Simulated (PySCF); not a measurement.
Method: PBE-D3(BJ)/def2-TZVP // PBE0-D3(BJ)/def2-TZVP run with PySCF. All species are isolated molecules in the gas phase. One relaxed conformer stands for a flexible species; it need not be the lowest. Delta-SCF ions had no search for a lower state. Excitations are Tamm–Dancoff values on a coarser integration grid. The basis has no diffuse functions, so Rydberg states are missing or too high.

Reference species (SMILES): `C/C=C/C` (neutral, multiplicity 1).

The T1 excitation (TDA) is 4.48 eV, the vertical ionisation energy (Delta-SCF) comes out as 9.02 eV and the HOMO–LUMO gap comes out as 5.48 eV.

Changed species: `C=CCC` (C–C–C–C torsion 120°).

What does the change do to the T1 excitation (TDA), vertical ionisation energy (Delta-SCF) and HOMO–LUMO gap?

the T1 excitation (TDA) rises by 0.07 eV, to 4.55 eV; the vertical ionisation energy (Delta-SCF) rises by 0.56 eV, to 9.58 eV; the HOMO–LUMO gap increases by 0.12 eV, to 5.60 eV.
